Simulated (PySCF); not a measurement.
# S2 (SMILES S=S, multiplicity 3): properties at several levels of theory

```
quantity                         value                        level  conditions
--------------------------  ----------  ---------------------------  ----------
dipole moment                   0.00 D      B3LYP/def2-TZVPD, PySCF         [1]
dipole moment                   0.00 D  CAM-B3LYP/def2-TZVPD, PySCF         [1]
dipole moment                   0.00 D        PBE/def2-TZVPD, PySCF         [2]
dipole moment                   0.00 D        PBE/def2-TZVPD, PySCF         [1]
dipole moment                   0.00 D       PBE0/def2-TZVPD, PySCF         [2]
mean static polarisability  41.1 bohr³      B3LYP/def2-TZVPD, PySCF         [1]
mean static polarisability  40.9 bohr³  CAM-B3LYP/def2-TZVPD, PySCF         [1]
mean static polarisability  41.7 bohr³        PBE/def2-TZVPD, PySCF         [2]
mean static polarisability  41.2 bohr³        PBE/def2-TZVPD, PySCF         [1]
mean static polarisability  41.1 bohr³       PBE0/def2-TZVPD, PySCF         [2]
```

[1] gas phase, geometry PBE0-D3(BJ)/def2-TZVPD. [2] gas phase, geometry PBE-D3(BJ)/def2-TZVPD.

Read each number with its level of theory.
